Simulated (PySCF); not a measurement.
A structure optimised at PBE0-D3(BJ)/def2-SVP (Å):
```
atom  x, y, z in Å
O1     2.3030   -0.5988    0.1808
C2     1.1431   -0.2563    0.1416
C3     0.3103    0.6469    0.9211
C4    -0.8980    0.3710    0.0805
C5    -0.0465   -0.6110   -0.7685
H6     0.4943    1.2952    1.7828
H7    -1.2869    1.2493   -0.4646
H8    -1.7493   -0.0804    0.6196
H9     0.0939   -0.3379   -1.8253
H10   -0.3460   -1.6687   -0.7129
```

Doublet state.

Task: Which heavy atoms are bonded, and with what formal order?

Result: O1–C2 1.21 Å (double); C2–C3 1.45 Å (single); C3–C4 1.50 Å (single); C4–C5 1.55 Å (single); C2–C5 1.54 Å (single). Bonds to hydrogen (Å): C3–H6 1.09; C4–H7 1.10; C4–H8 1.10; C5–H9 1.10; C5–H10 1.10. The orders are those of one drawing; other resonance forms can be drawn.

Task: Give the structure as a SMILES string.

Result: `O=C1[CH]CC1`, C4H5O.

Task: Name the point group.

Result: Cs (tolerance 0.08 Å).

Task: Which rings does it hold (smallest set)?

Result: C2–C3–C4–C5 (4 members, 0.00 Å rms from planarity).

Task: Describe the place of each heavy atom.

Result: O1: oxygen bonded to C; C2: carbon bonded to 2 C and O; C3: carbon bonded to 2 C and H; C4: carbon bonded to 2 C and 2 H; C5: carbon bonded to 2 C and 2 H.

Task: What is the arrangement about C5?

Result: It has 4 neighbours (C4, C2, H9, H10) and has angles from 87.4° to 116.0°.

Task: What is the arrangement about C3?

Result: It has 3 neighbours (C2, C4, H6) and is planar (angles 133.9°, 133.4° and 92.7°, sum 360.0°, 0.01 Å off the plane of its three neighbours).

These are computed values.

The PBE0-D3(BJ)/def2-SVP geometry optimisation behind this (10 atoms in its input) took 45 s (wall time) on one thread (processor not recorded).
